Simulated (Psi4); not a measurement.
# C4H2 (1,3-butadiyne) at B3LYP/6-31G(d) (spherical functions)

What is the vertical singlet–triplet gap of C4H2 (1,3-butadiyne) at B3LYP/6-31G* (spherical functions)? 

The calculation is run with Psi4 1.11.

## Step 1: The structure to begin with

The species is C4H2 (6 atoms), meant as a singlet with charge 0. SMILES: `C#CC#C`. The coordinates come from a PBE0-D4/def2-TZVP relaxation.

Bond lengths: C1–C2 1.205 Å, C2–C3 1.364 Å, C3–C4 1.205 Å, C1–H5 1.064 Å, C4–H6 1.064 Å. Angles: C1–C2–C3 180.0°, C2–C3–C4 180.0°, C2–C1–H5 180.0°, C3–C4–H6 180.0°.

## Step 2: Energy and gradient at B3LYP/6-31G(d) (spherical functions)

calc.in reads:

```
memory 2200 mb

molecule molecule1 {
  0 1
  C      1.419140    -1.102190     0.574700
  C      0.512970    -0.398530     0.207720
  C     -0.513080     0.398350    -0.207780
  C     -1.419150     1.102170    -0.574710
  H      2.219890    -1.723930     0.898960
  H     -2.219770     1.724120    -0.898890
  symmetry c1
  no_reorient
  no_com
}

set globals {
  basis 6-31G*
  puream true
  e_convergence 1e-09
  d_convergence 1e-08
  scf_type pk
  dft_radial_points 99
  dft_spherical_points 590
}

gradient("b3lyp")
```

The run is started by

```bash
$ psi4 -i calc.in -o calc.out -n 1
```

calc.out, shortened:

```text
[...]
  Running in c1 symmetry.
[...]
  Nuclear repulsion =   77.394978153830465
[...]
  Multiplicity = 1
[...]
  Nalpha       = 13
  Nbeta        = 13
[...]
    Number of basis functions: 60
[...]
   @RKS iter   1:  -153.27941847921042   -4.72719e-01   9.43415e-03 DIIS/ADIIS
[...]
   @RKS iter  10:  -153.47773598089606   -2.84217e-13   2.66782e-09 DIIS
[...]
    Orbital Energies [Eh]
    ---------------------
    Doubly Occupied:
       1A    -10.208060     2A    -10.207664     3A    -10.199224
       4A    -10.199221     5A     -0.799668     6A     -0.742479
       7A     -0.628722     8A     -0.537498     9A     -0.512950
      10A     -0.351606    11A     -0.351606    12A     -0.258742
      13A     -0.258742
[...]
  @RKS Final Energy:  -153.47773598089606
   => Energetics <=
    Nuclear Repulsion Energy =             77.3949781538304649
    One-Electron Energy =                -358.2220171719941959
    Two-Electron Energy =                 145.4248631222742176
    DFT Exchange-Correlation Energy =     -18.0755600850065079
    Empirical Dispersion Energy =           0.0000000000000000
    VV10 Nonlocal Energy =                  0.0000000000000000
    Total Energy =                       -153.4777359808960568
[...]
 Multipole Moments:
 ------------------------------------------------------------------------------------
     Multipole            Electronic (a.u.)      Nuclear  (a.u.)        Total (a.u.)
 ------------------------------------------------------------------------------------
 L = 1.  Multiply by 2.5417464519 to convert [e a0] to [Debye]
 Dipole X            :          0.0011792           -0.0011338            0.0000453
 Dipole Y            :          0.0019812           -0.0019086            0.0000726
 Dipole Z            :          0.0006901           -0.0006614            0.0000287
 Magnitude           :                                                    0.0000902
[...]
  -Total Gradient:
     Atom            X                  Y                   Z
    ------   -----------------  -----------------  -----------------
       1       -0.011187419718     0.008688767095    -0.004528662144
       2        0.007945645450    -0.006172747482     0.003214750023
       3       -0.007942647871     0.006165948121    -0.003213553957
       4        0.011183278675    -0.008684585014     0.004526571661
       5       -0.001034000005     0.000804976702    -0.000419169383
       6        0.001035143502    -0.000802359364     0.000420063825
[...]
```

Wall time 7.2 s (1 thread of Intel Xeon 6975P-C (Granite Rapids), shared host); peak memory 0.73 GiB.

## Step 3: The triplet, same level

c4h2.json reads:

```json
{
 "schema_name": "qcschema_input",
 "schema_version": 1,
 "molecule": {
  "schema_name": "qcschema_molecule",
  "schema_version": 2,
  "symbols": ["C", "C", "C", "C", "H", "H"],
  "geometry": [2.68178593, -2.08283724, 1.0860256, 0.96937281, -0.75311255, 0.39253391, -0.96958068, 0.7527724, -0.39264729, -2.68180483, 2.08279944, -1.0860445, 4.19498413, -3.25775556, 1.6987882, -4.19475736, 3.25811461, -1.69865592],
  "molecular_charge": 0,
  "molecular_multiplicity": 3,
  "fix_symmetry": "c1"
 },
 "driver": "gradient",
 "model": {
  "method": "b3lyp",
  "basis": "6-31G*"
 },
 "keywords": {
  "reference": "uks",
  "puream": true,
  "e_convergence": 1e-09,
  "d_convergence": 1e-08,
  "scf_type": "pk",
  "dft_radial_points": 99,
  "dft_spherical_points": 590,
  "maxiter": 100,
  "scf_properties": ["DIPOLE", "QUADRUPOLE", "MAYER_INDICES"]
 }
}
```

The run is started by

```bash
$ psi4 --qcschema c4h2.json -n 1 --memory 2200MB
```

stdout, shortened:

```text
[...]
  Running in c1 symmetry.
[...]
  Nuclear repulsion =   77.394978195692673
[...]
  Multiplicity = 3
[...]
  Nalpha       = 14
  Nbeta        = 12
[...]
    Number of basis functions: 60
[...]
   @UKS iter   1:  -153.12438826063249   -3.17689e-01   8.96806e-03 DIIS/ADIIS
[...]
   @UKS iter  15:  -153.32369033700664   -3.18323e-12   2.71074e-09 DIIS
[...]
   @S^2 Observed:                2.005642303E+00
[...]
    Orbital Energies [Eh]
    ---------------------
    Alpha Occupied:
       1A    -10.214739     2A    -10.214305     3A    -10.204586
       4A    -10.204584     5A     -0.817672     6A     -0.771208
       7A     -0.634695     8A     -0.543369     9A     -0.518041
      10A     -0.385952    11A     -0.359044    12A     -0.307262
      13A     -0.273104    14A     -0.105651
    Alpha Virtual:
      15A     -0.024887    16A      0.104523    17A      0.115687
      18A      0.131963    19A      0.161717    20A      0.264992
      21A      0.408988    22A      0.424245    23A      0.442927
      24A      0.482614    25A      0.496197    26A      0.530798
[...]
  @UKS Final Energy:  -153.32369033700664
   => Energetics <=
    Nuclear Repulsion Energy =             77.3949781956926728
    One-Electron Energy =                -357.9395618822476308
    Two-Electron Energy =                 145.3157490000077985
    DFT Exchange-Correlation Energy =     -18.0948556504594542
    Empirical Dispersion Energy =           0.0000000000000000
    VV10 Nonlocal Energy =                  0.0000000000000000
    Total Energy =                       -153.3236903370066386
  UHF NO Occupations:
  HONO-2 :   12  A 1.9992347
  HONO-1 :   13  A 1.0000000
[...]
  -Total Gradient:
     Atom            X                  Y                   Z
    ------   -----------------  -----------------  -----------------
       1        0.000002488049     0.000004201927    -0.139888337844
       2       -0.000007776175    -0.000006758903     0.206234640284
       3        0.000020168559     0.000007482905    -0.206230393574
       4       -0.000014707935    -0.000002154033     0.139884506009
       5        0.000000912606    -0.000001100132     0.000302548332
       6       -0.000001084189    -0.000001671587    -0.000302963209
[...]
```

The result, in JSON:

```text
{
 "driver": "gradient",
 "model": {
  "method": "b3lyp",
  "basis": "6-31G*"
 },
 "success": true,
 "return_result": [2.488049224406344e-06, 4.201926593521111e-06, -0.1398883378436493, -7.77617508389778e-06, -6.758903016983436e-06, 0.20623464028407668, 2.0168559395098752e-05, 7.48290521203507e-06, -0.20623039357425, -1.4707934567545348e-05, -2.1540329971058548e-06, 0.13988450600913543, 9.126060319527714e-07, -1.100131736806313e-06, 0.0003025483324181344, -1.08418893280765e-06, -1.6715865391992914e-06, -0.00030296320905517926],
 "properties": {
  "calcinfo_nbasis": 60,
  "calcinfo_nmo": 60,
  "calcinfo_nalpha": 14,
  "calcinfo_nbeta": 12,
  "calcinfo_natom": 6,
  "nuclear_repulsion_energy": 77.39497819569267,
  "return_energy": -153.32369033700664,
  "return_gradient": [2.488049224406344e-06, 4.201926593521111e-06, -0.1398883378436493, -7.77617508389778e-06, -6.758903016983436e-06, 0.20623464028407668, 2.0168559395098752e-05, 7.48290521203507e-06, -0.20623039357425, -1.4707934567545348e-05, -2.1540329971058548e-06, 0.13988450600913543, 9.126060319527714e-07, -1.100131736806313e-06, 0.0003025483324181344, -1.08418893280765e-06, -1.6715865391992914e-06, -0.00030296320905517926],
  "scf_one_electron_energy": -357.93956188224763,
  "scf_two_electron_energy": 145.3157490000078,
  "scf_xc_energy": -18.094855650459454,
  "scf_dipole_moment": [9.397859920725021e-05, 4.090501577754636e-05, -2.1014017261844486e-06],
  "scf_total_energy": -153.32369033700664,
  "scf_total_gradient": [2.488049224406344e-06, 4.201926593521111e-06, -0.1398883378436493, -7.77617508389778e-06, -6.758903016983436e-06, 0.20623464028407668, 2.0168559395098752e-05, 7.48290521203507e-06, -0.20623039357425, -1.4707934567545348e-05, -2.1540329971058548e-06, 0.13988450600913543, 9.126060319527714e-07, -1.100131736806313e-06, 0.0003025483324181344, -1.08418893280765e-06, -1.6715865391992914e-06, -0.00030296320905517926],
  "scf_iterations": 15
 }
}
```

It took 13 s on 1 thread of Intel Xeon 6975P-C (Granite Rapids), shared host; peak memory 0.73 GiB.

## Step 4: Outcome

At B3LYP/6-31G* (spherical functions):

| quantity | value |
| --- | --- |
| singlet: total energy | -153.47774 Eh |
| singlet: dipole moment | 0.00 D |
| singlet: HOMO energy | -7.04 eV |
| singlet: LUMO energy | -0.50 eV |
| singlet: HOMO–LUMO gap | 6.54 eV |
| singlet: largest force on an atom | 0.765 eV/Å |
| triplet: total energy | -153.32369 Eh |
| triplet: dipole moment | 0.00 D |
| triplet: HOMO energy (highest over α and β) | -2.87 eV |
| triplet: ⟨S²⟩ | 2.006 |
| triplet: largest force on an atom | 10.605 eV/Å |
| vertical energy of the triplet above the singlet | 4.192 eV |

**Reading.** At this shape the triplet lies 4.19 eV (97 kcal/mol) above the singlet. The largest force (singlet) is 0.76 eV/Å: the shape isn't a stationary point for this species at this level.
